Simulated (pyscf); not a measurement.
## Routes from `[CH3][CH3]` + `[ZnH]` [doublet]

Candidate steps break at most two bonds and form at most two, save the second row, which breaks three (two C–H and Zn–H) and forms two C–H. Each was searched with GFN2-xTB (tblite) first. Optimised with ωB97X-D3(BJ)/def2-SVP in PySCF. Energies: ωB97M-D3(BJ)/def2-TZVP, kcal/mol, from the separated reactants, doublet surface; ΔG‡ with ideal gas, 1 atm, RRHO with modes under 100 cm⁻¹ raised to 100, one conformer, R ln 2 for chiral ones without a mode under 150 cm⁻¹.

| products | type | ΔE‡ | ΔE | ΔG‡ 298 K | ΔG‡ 900 K | ν‡ (cm⁻¹) |
|---|---|---|---|---|---|---|
| H₃C–ZnH + CH₃• | substitution at C | 51.8 | +22.3 | 56.6 | 69.8 | 1118i |
| H₃C–CH₃ + Zn [singlet] + H• | hydrogen exchange in ethane with loss of H• | 60.0 | +23.7 | 64.3 | 78.1 | 2034i |

Plain bond fissions and candidates not yet searched are not listed, and one of them may be faster. Plain Zn–H fission, with ethane a bystander, gives the second row's products without passing its saddle. Each barrier is that of the saddle found; lower ones may exist. Elements up to Kr have no core potential and no relativistic terms here.
